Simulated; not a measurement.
in.yaml

```yaml
crystal:
  periodic: [false, false, false]
  atoms:
    - {symbol: Al, position_ang: [0.000000, 0.000000, 0.000000]}
    - {symbol: H, position_ang: [0.819336, 1.860356, 0.825583]}
    - {symbol: H, position_ang: [-0.824313, -1.856382, 0.829565]}
    - {symbol: H, position_ang: [-0.830832, 1.851244, -0.834530]}
    - {symbol: H, position_ang: [0.835809, -1.855218, -0.820618]}
basis:
  gaussian: {orbitals: "6-31G*"}
total_charge: 1
correlation: {method: sc_nevpt2, electrons: outside_noble_gas, active_space: {window: {electrons: 4, orbitals: 4}}}
magnetization: {spin_polarized: true, initial_magnetization: 2}
```

```sh
$ dft run in.yaml --threads 1 --pin off --events-out ev --progress --plain --max-ram 2393MiB
```

(1) One thing in this input was set wrong on purpose, beside settings that are merely unusual. What is the gravest fault, and what does the program do?

Results:

(1) Active space on unrestricted orbitals. How the run ends: refused.
```
Error: invalid value for `correlation.active_space`: it starts from restricted Hartree–Fock orbitals; set hamiltonian.xc: hf without magnetization.spin_polarized
```

Time and hardware: the run behind this (5 atoms in its input) lasted 0.03 s of wall time on one thread of Arm Neoverse V2. The host was shared, and the program was a development build.
